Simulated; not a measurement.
# Redistribution: SiH3(CH3) + SiH2(CH3)(OH) → SiH3(OH) + SiH2(CH3)2

Species: SiH3(CH3) (methylsilane), singlet; SiH2(CH3)(OH), singlet; SiH3(OH) (silanol), singlet; SiH2(CH3)2 (dimethylsilane), singlet. The partners trade CH3 for OH; both sit on Si, so the bond types are kept.

Shapes, held fixed at every level: PBE0-D4/def2-TZVP. Flexible molecules stand in one conformer, not always the lowest. Programs: an electronic-structure code. The zero-point and thermal change to 298 K, harmonic and unscaled (PBE0-D4/def2-TZVP), is +0.4 kJ/mol.

```csv
level,kind,ΔH(298 K) (kJ/mol),less CCSD(T)/CBS estimate,core time (sum over the molecules)
HF/def2-TZVPP,Hartree–Fock,+6.4,+0.1,–
PBE-D4/def2-TZVPP,GGA,+7.4,+1.1,18 s
PBE0-D4/def2-TZVPP,global hybrid,+7.1,+0.8,15 s
r2SCAN0-D4/def2-TZVPP,global hybrid,+7.2,+0.9,23 s
wB97M-V/def2-TZVPP,range-separated hybrid,+7.0,+0.7,52 s
CCSD/def2-SVP,coupled cluster or CI,+6.9,+0.6,–
CCSD(T)/def2-TZVPP,coupled cluster or CI,+6.3,0.0,3.6 min
CCSD(T)/CBS estimate,coupled cluster or CI,+6.3,0.0,4.9 min
```

The highest level, CCSD(T)/CBS estimate, gives ΔH(298 K) = +6.3 kJ/mol; the levels span +6.3 to +7.4. The column of differences is taken from that level and isn't an error. No measured value is set beside it here. The CBS estimate extrapolates MP2 from def2-TZVPP and def2-QZVPP and adds CCSD(T) − MP2 in the triple-zeta set, cores frozen. Core time is wall time times threads, on shared x86 and Arm servers, and rough.

Run times: 28 of the runs behind this (inputs of 6 to 11 atoms) took 0.35 s to 2.1 min of wall time each (median 3.6 s), on 2 to 4 threads of Arm Neoverse V2 (where recorded). Among them: CCSD(T)/def2-SVP single point (4 runs), 0.35 to 4.7 s each; PBE0-D4/def2-TZVP vibrational analysis (4 runs), 18 s to 2.1 min each. This isn't a like-for-like benchmark. Some hosts were shared, so the times are rough. The program was a development build.
